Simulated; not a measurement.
System: fcc Al. Method: PBE (PAW).

A relaxed, unreconstructed slab of the (210) face has 20 atoms, two equal faces of 18.254 Å² each and an energy of -10747.7199 eV. A bulk cell of 10 atoms with the same orientation and in-plane k mesh has -5375.0336 eV. Energies are extrapolated to zero smearing.

Numerical settings: plane-wave cutoff 500 eV, 16×16×1 k mesh (along the axes of the cell as run), Fermi–Dirac smearing 0.1 eV, scalar-relativistic PAW data made under PBE.

Worked out: γ = (E_slab − N E_bulk per atom)/2A = [-10747.7199 − 20 × (-5375.0336/10)]/(2 × 18.254) = 0.0643 eV/Å². With 16.022 J/m² per eV/Å² this is 1.03 J/m², or 1.17 eV per surface cell and face.

The program is a code for electronic structure.
